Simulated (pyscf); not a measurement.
H₂N–SiH₂–NH₂ (SMILES N[SiH2]N) + HF (SMILES F) → NH₃ (SMILES N) + H₂N–SiH₂–F (SMILES N[SiH2]F) (four-centre exchange; singlet surface; N–Si, F–H broken, H–N, F–Si formed). Optimised with ωB97X-D3(BJ)/def2-SVP in PySCF. MP2 and CC: frozen core, UHF for open shells. ΔMP2 is the change of the MP2 total energy from the triple- to the quadruple-zeta basis. Energies in kcal/mol from the separated reactants.

```json
[
 {"level": "ωB97X-D3(BJ)/def2-TZVP", "barrier": "5.2", "reaction energy": "-22.7"},
 {"level": "PBE/def2-TZVP", "barrier": "0.8", "reaction energy": "-23.6"},
 {"level": "r²SCAN/def2-TZVP", "barrier": "2.7", "reaction energy": "-24.2"},
 {"level": "PBE0-D3(BJ)/def2-TZVP", "barrier": "3.4", "reaction energy": "-22.2"},
 {"level": "M06-2X/def2-TZVP", "barrier": "…", "reaction energy": "-22.9"},
 {"level": "CCSD/def2-TZVPP", "barrier": "10.8", "reaction energy": "-22.7"},
 {"level": "CCSD(T)/def2-TZVPP + ΔMP2(QZVPP)", "barrier": "…", "reaction energy": "…"}
]
```

### Question
Some entries are withheld; supply them.

### Answer

- M06-2X/def2-TZVP, barrier: 6.1
- CCSD(T)/def2-TZVPP + ΔMP2(QZVPP), barrier: 8.8
- CCSD(T)/def2-TZVPP + ΔMP2(QZVPP), reaction energy: -22.3

Of the functionals in the table, M06-2X is closest to CCSD(T)/def2-TZVPP + ΔMP2(QZVPP) in the barrier (2.6 kcal/mol apart) and PBE least close (7.9 kcal/mol); that level has limits of its own. On the reactant side the descent ends in a bound adduct, 10.4 kcal/mol under the separated species and 15.6 kcal/mol under the saddle at ωB97X-D3(BJ)/def2-TZVP. On the product side the descent ends in an adduct with a N–Si contact, 12.4 kcal/mol over the separated species and 15.5 kcal/mol under the saddle at ωB97X-D3(BJ)/def2-TZVP. What is counted as broken (N–Si) persists as a longer contact in the product adduct; parting that adduct is a step of its own. This is the saddle that the search found; another between the same sides may lie lower. The CCSD(T) − MP2 part came from the unnamed code, without density fitting, on the same reference.
